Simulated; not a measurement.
Debugging a rigid scan of one bond length of C2H2ClF, SMILES F/C=C/Cl (the DFT code, driven from Python).

Script `c2h2clf_scan.py`:
```python
'''Stretching a bond of C2H2ClF, the rest held rigid.'''

import dft as az
import numpy as np

mol = (
    az.Crystal.molecule()
    .atom('F', (-1.7822, 0.4303, 0.004))
    .atom('C', (-0.6373, -0.2765, 0.0005))
    .atom('C', (0.547, 0.3245, -0.0002))
    .atom('Cl', (2.025, -0.537, -0.0047))
    .atom('H', (-0.8292, -1.3394, -0.0015))
    .atom('H', (0.6767, 1.3981, 0.0019))
)

symbols = [site.symbol for site in mol.cartesian_sites]
start = np.array([site.position_ang for site in mol.cartesian_sites])
axis = (start[5] - start[2]) / np.linalg.norm(start[5] - start[2])
moving = [5]
lengths, energies = [0.952, 0.995, 1.038, 1.081, 1.125, 1.168, 1.211, 1.276], []
for length in lengths:
    xyz = start.copy()
    xyz[moving] += (length - np.linalg.norm(start[5] - start[2])) * axis
    point = az.Crystal.molecule()
    for symbol, place in zip(symbols, xyz):
        point = point.atom(symbol, place.tolist())
    calculation = (
        point
        .basis(gaussian='6-31G*')  # atom-centred Gaussian functions
        .functional('pbe0')
    )
    rep = calculation.run(threads=1).report
    energies.append(rep['free_energy_ev'])
    print(f'r = {length:6.3f} A  E = {energies[-1]:.5f} eV  <S^2> = {abs(rep["mean_field"]["state"]["spin_squared"]):.3f}')

# quartic fit about the minimum
fit = np.polynomial.Polynomial.fit(lengths, np.array(energies) - min(energies), 4).convert()
roots = [r.real for r in fit.deriv().roots() if abs(r.imag) < 1e-9 and fit.deriv(2)(r.real) > 0]
r_e = min(roots, key=lambda r: abs(r - lengths[int(np.argmin(energies))]))
print(f'minimum of the fit at {r_e:.4f} A, force constant {fit.deriv(2)(r_e):.2f} eV/A^2')
```

```console
$ python c2h2clf_scan.py
Traceback (most recent call last):
  File "c2h2clf_scan.py", line 29, in <module>
    .basis(gaussian='6-31G*')  # atom-centred Gaussian functions
     ^^^^^
AttributeError: 'Crystal' object has no attribute 'basis'
```

What is wrong, and how is it mended?

The fault: settings are called on the crystal, without .calculation(). Mended:

```diff
--- before
+++ after
@@ -27,3 +27,3 @@
     calculation = (
-        point
+        point.calculation()
         .basis(gaussian='6-31G*')  # atom-centred Gaussian functions
```

The mended script runs so:

Output of `python c2h2clf_scan.py`:
```text
r =  0.952 A  E = -17334.80313 eV  <S^2> = 0.000
r =  0.995 A  E = -17335.04419 eV  <S^2> = 0.000
r =  1.038 A  E = -17335.17336 eV  <S^2> = 0.000
r =  1.081 A  E = -17335.21450 eV  <S^2> = 0.000
r =  1.125 A  E = -17335.18537 eV  <S^2> = 0.000
r =  1.168 A  E = -17335.10284 eV  <S^2> = 0.000
r =  1.211 A  E = -17334.97917 eV  <S^2> = 0.000
r =  1.276 A  E = -17334.73535 eV  <S^2> = 0.000
minimum of the fit at 1.0832 A, force constant 36.82 eV/A^2
```

Total energies depend on the basis set; only differences at equal settings carry meaning. The rest of the molecule is held rigid at a force-field or estimated start geometry, and the basis set is modest; single-reference methods fail as a bond breaks. The orbitals are restricted, so S² is zero by construction. Hardware and time: 6.6 s on 1 thread of Intel(R) Xeon(R) 6975P-C (Granite Rapids) (shared host), peak memory 0.2 GiB.
